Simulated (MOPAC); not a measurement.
**PM3 run of C3H6F (SMILES C[CH]CF)**

What is the vertical ionisation energy of C3H6F at PM3? 

The calculation is run with MOPAC 23.2.5.

10 further runs of the same task are left out: 2 that didn't finish, 8 set aside as unsound or not needed.

## 1. The structure to begin with

C3H6F: 10 atoms, total charge 0, spin state doublet. SMILES: `C[CH]CF`. Geometry: optimised at PM3. This is one conformer, not always the lowest.

Bond lengths: C1–C2 1.461 Å, C2–C3 1.478 Å, C3–F4 1.359 Å, C1–H5 1.097 Å, C1–H6 1.100 Å, C1–H7 1.099 Å, C2–H8 1.093 Å, C3–H9 1.105 Å, C3–H10 1.105 Å. Some angles: C1–C2–C3 124.1°, C2–C3–F4 114.9°, C1–C2–H8 119.2°, C3–C2–H8 116.7°, C2–C1–H5 113.8°, C2–C1–H6 109.7°, C2–C1–H7 110.5°, C2–C3–H9 110.2°, C2–C3–H10 110.1°, F4–C3–H9 106.5°.

## 2. The harmonic vibrations at PM3

Input file job.mop:

```
THERMO UHF DOUBLET FORCE PM3 AUX(PRECISION=6) THREADS=1
C3H6F

C     -0.925703 1     0.879335 1    -0.034464 1
C      0.444720 1     0.380418 1     0.044065 1
C      0.825833 1    -1.033492 1    -0.159405 1
F     -0.209788 1    -1.873887 1    -0.422241 1
H     -1.639745 1     0.151413 1    -0.440369 1
H     -1.275135 1     1.163935 1     0.969183 1
H     -0.972204 1     1.778878 1    -0.664099 1
H      1.253752 1     1.078146 1     0.275441 1
H      1.328107 1    -1.425996 1     0.742986 1
H      1.525066 1    -1.118643 1    -1.010637 1
```

Command:

```
$ mopac job.mop
```

job.out:

```text
MOPAC v23.2.5
PM3 CALCULATION RESULTS
[...]
           Empirical Formula: C3 H6 F  =    10 atoms
      MOLECULAR POINT GROUP   :   C1
[...]
 DIPOLE           X         Y         Z       TOTAL
 POINT-CHG.     0.374    -0.998    -0.006     1.065
 HYBRID         0.187    -0.296    -0.011     0.351
 SUM            0.561    -1.294    -0.016     1.410
          GRADIENT NORM =   0.07217
[...]
         ENERGY IS NOT MEANINGFULL. ZERO POINT ENERGY PRINTED
[...]
 FREQUENCY           -57.79         C  1 -- H  6         +34.9% (-99.9%)      0.5%
[...]
 FREQUENCY            86.29         C  2 -- C  3         +20.2% (549.7%)      0.0%
[...]
 FREQUENCY          3049.50         C  1 -- H  6         +65.8% ( 83.6%)     98.6%
[...]
 FREQUENCY          3070.98         C  1 -- H  5         +42.1% ( 66.8%)     98.0%
[...]
 FREQUENCY          3083.47         C  2 -- H  8         +78.3% ( 89.6%)    100.0%
[...]
 FREQUENCY          3161.75         C  1 -- H  5         +46.1% ( 65.4%)     98.6%
[...]
   TEMP. (K)   PARTITION FUNCTION   H.O.F.    ENTHALPY  HEAT CAPACITY ENTROPY
                                   KCAL/MOL   CAL/MOLE    CAL/K/MOL  CAL/K/MOL
 298.00  VIB.     0.1900D+02                  1659.6878    11.0216    11.4209
         ROT.     0.4525D+05                   888.2803     2.9808    24.2836
         INT.     0.8599D+06                  2547.9681    14.0024    35.7045
         TRA.     0.4615D+27                  1480.4672     4.9680    38.2462
         TOT.                      -38.547    4028.4353    18.9704    73.9507
 200.00  VIB.     0.7441D+01                   787.0441     6.9651     7.9237
         ROT.     0.2488D+05                   596.1613     2.9808    23.0949
[...]
           FORCE CONSTANT IN CARTESIAN COORDINATES (Millidynes/A)
    ATOM   CHEMICAL       X               Y               Z
   NUMBER   SYMBOL  FORCE CONSTANT  FORCE CONSTANT  FORCE CONSTANT
      1       C        9.287583        8.364119        7.464518
      2       C       10.137866        9.448913        1.259941
      3       C        9.202022       11.193581        7.666725
      4       F        3.023282        7.415847        0.519035
      5       H        1.436257        4.573873        0.784292
      6       H        1.067498        1.108752        4.322402
      7       H        1.147636        2.501189        2.947312
      8       H        1.817744        4.166289        0.140343
      9       H        1.977474        0.661800        3.462735
     10       H        1.911468        0.658251        3.521958
[...]
 * JOB ENDED NORMALLY *
[...]
```

Run time: 0.16 s. Hardware: 1 thread of AMD EPYC 9R14 (Zen 4), shared host.

## 3. The singlet cation: a single-point energy at PM3

Input file mol.mop:

```
charge=1 disp 1scf singlet pm3 aux(precision=9) threads=1
C3H6F

C     -0.925703 1     0.879335 1    -0.034464 1
C      0.444720 1     0.380418 1     0.044065 1
C      0.825833 1    -1.033492 1    -0.159405 1
F     -0.209788 1    -1.873887 1    -0.422241 1
H     -1.639745 1     0.151413 1    -0.440369 1
H     -1.275135 1     1.163935 1     0.969183 1
H     -0.972204 1     1.778878 1    -0.664099 1
H      1.253752 1     1.078146 1     0.275441 1
H      1.328107 1    -1.425996 1     0.742986 1
H      1.525066 1    -1.118643 1    -1.010637 1
```

Command:

```
$ mopac mol.mop
```

mol.out:

```text
MOPAC v23.2.5
PM3 CALCULATION RESULTS
[...]
           Empirical Formula: C3 H6 F  =    10 atoms
      MOLECULAR POINT GROUP   :   C1
[...]
     SCF FIELD WAS ACHIEVED
[...]
                              SUM =        167.66475 KCAL/MOL = FINAL HEAT OF FORMATION
          TOTAL ENERGY            =       -878.98298 EV
          ELECTRONIC ENERGY       =      -2475.84214 EV
          CORE-CORE REPULSION     =       1596.85917 EV
          COSMO AREA              =        100.60 SQUARE ANGSTROMS
          COSMO VOLUME            =         83.77 CUBIC ANGSTROMS
          IONIZATION POTENTIAL    =         18.705342 EV
          HOMO LUMO ENERGIES (EV) =        -18.705 -8.479
          NO. OF FILLED LEVELS    =         12
          MOLECULAR WEIGHT        =         61.0788         POINT GROUP:  C1
[...]
                             CARTESIAN COORDINATES
   1    C       -0.925703000     0.879335000    -0.034464000
   2    C        0.444720000     0.380418000     0.044065000
   3    C        0.825833000    -1.033492000    -0.159405000
   4    F       -0.209788000    -1.873887000    -0.422241000
   5    H       -1.639745000     0.151413000    -0.440369000
   6    H       -1.275135000     1.163935000     0.969183000
   7    H       -0.972204000     1.778878000    -0.664099000
   8    H        1.253752000     1.078146000     0.275441000
   9    H        1.328107000    -1.425996000     0.742986000
  10    H        1.525066000    -1.118643000    -1.010637000
           Empirical Formula: C3 H6 F  =    10 atoms
[...]
              NET ATOMIC CHARGES AND DIPOLE CONTRIBUTIONS
  ATOM NO.   TYPE          CHARGE      No. of ELECS.   s-Pop       p-Pop
    1          C          -0.210637        4.2106     1.14406     3.06658
    2          C           0.416851        3.5831     1.26925     2.31390
    3          C          -0.018223        4.0182     1.15633     2.86189
    4          F          -0.085187        7.0852     1.77624     5.30895
    5          H           0.129005        0.8710     0.87099
    6          H           0.174655        0.8253     0.82534
    7          H           0.154089        0.8459     0.84591
    8          H           0.121177        0.8788     0.87882
    9          H           0.158651        0.8413     0.84135
   10          H           0.159618        0.8404     0.84038
 DIPOLE           X         Y         Z       TOTAL
 POINT-CHG.     1.917     4.256     1.093     4.794
 HYBRID         0.271     0.266     0.086     0.389
 SUM            2.187     4.522     1.178     5.160
[...]
 * JOB ENDED NORMALLY *
[...]
```

Run time: 0.04 s. Hardware: 1 thread of AMD EPYC 9R14 (Zen 4), shared host.

## 4. Outcome

Level: PM3.

| quantity | value |
| --- | --- |
| run 2, PM3: heat of formation | -38.5 kcal/mol |
| run 2, PM3: lowest harmonic wavenumber | 58i cm⁻¹ (imaginary) |
| run 2, PM3: highest harmonic wavenumber | 3162 cm⁻¹ |
| singlet cation: total energy | -32.30203 Eh |
| singlet cation: HOMO energy | -18.70 eV |
| singlet cation: LUMO energy | -8.48 eV |
| singlet cation: HOMO–LUMO gap | 10.23 eV |
| singlet cation: heat of formation | 167.7 kcal/mol |
| vertical ionisation energy (to the singlet cation) | 8.942 eV |

The vertical ionisation energy comes to 8.94 eV (863 kJ/mol). Only the singlet of the ionised species was computed; a triplet could lie lower. 1 mode is imaginary (lowest 58i cm⁻¹): a first-order saddle point.
